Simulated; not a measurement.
H6SSi2 (`[SiH3][SiH2]S`). The species carries charge 0 and has multiplicity 1.

Z-matrix (Å, degrees):
```
Si
Si 1 2.338
H 1 1.487 2 109.5
H 1 1.486 2 110.0 3 119.9
H 1 1.486 2 110.0 3 -119.8
S 2 2.143 1 106.2 3 -179.6
H 2 1.488 1 110.6 3 60.1
H 2 1.488 1 110.7 3 -59.3
H 6 1.344 2 95.4 1 -179.6
```

What are the harmonic wavenumbers in cm⁻¹ at PBE0-D4/def2-TZVP (finite differences of forces, unscaled)? (Estimate.)

The program gave: 76, 115, 158, 360, 411, 481, 529, 583, 677, 706, 800, 883, 934, 935, 951, 2205, 2210, 2219, 2231, 2235, 2704.

Is this a minimum?

Yes, all 21 modes are real.

Give the ideal-gas thermochemistry at 298.15 K and 1 bar (rigid rotor, harmonic oscillator; point group Cs, symmetry number 1).

Zero-point energy 134.0 kJ/mol; H(298) − E = 154.1 kJ/mol; entropy 338.4 J/(mol·K), of which translation 165.6, rotation 110.4, vibration 62.4; G(298) − E = 53.2 kJ/mol. Modes under 100 cm⁻¹ are hindered rotations or soft bends, so the harmonic entropy is rough.

And at 400, 500, 600, 800 and 1000 K?


```csv
T (K),H − E (kJ/mol),S (J/mol/K),G − E (kJ/mol)
400,165.5,371.1,17.1
500,178.2,399.4,-21.5
600,192.1,424.6,-62.7
800,222.5,468.2,-152.1
1000,255.6,505.2,-249.5
```

Rotational constants (cm⁻¹)?

0.334, 0.07576, 0.06453.

Wall times of runs on this molecule (9 atoms): PBE0-D4/def2-TZVP relaxation, 16 s; PBE0-D4/def2-TZVP vibrational analysis, 1.8 min. They ran on 2 threads of Arm Neoverse V1. The hosts were shared, so the times are rough. The program was a development build.
